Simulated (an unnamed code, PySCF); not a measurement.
Molecule: CF2 (charge 0, singlet). SMILES: F[C]F
Coordinates optimised at B3LYP-D3(BJ)/def2-TZVP (unnamed code):
```
C
F 1 1.3036
F 1 1.3036 2 104.75
```
Charge 0, spin multiplicity 1.
Unstable Hartree-Fock reference: F[C]F.

Quantity: enthalpy of formation at 298 K (from the atomisation energy, B3LYP-D3(BJ)/def2-TZVP harmonic zero-point and thermal terms from PySCF, and the atoms' enthalpies of formation in the G2/97 table; no spin-orbit terms, and no core term in the frozen-core levels), in kcal/mol. Correlated levels leave the core frozen unless marked. Open shells are spin-unrestricted. No spin-orbit coupling. Non-relativistic. The coupled-cluster limit lacks core correlation, which all-electron functionals hold. Basis-set limits of correlation are two-point, X^-3; Hartree-Fock from the larger set.

| level | program | enthalpy of formation at 298 K (kcal/mol) |
|---|---|---|
| HF/aug-cc-pVTZ | unnamed code | 53.0 |
| PBE0/STO-3G | unnamed code | -56.9 |
| BHLYP-D3(BJ)/def2-TZVPD | unnamed code + dftd3 | -22.5 |
| SCS-MP2/6-31G | unnamed code | 21.7 |

What does CCSD(T)/CBS(aug-cc-pVTZ,aug-cc-pVQZ) (unnamed code) give?

-47.3 kcal/mol, so SCS-MP2/6-31G differs from it by 69.0 kcal/mol.
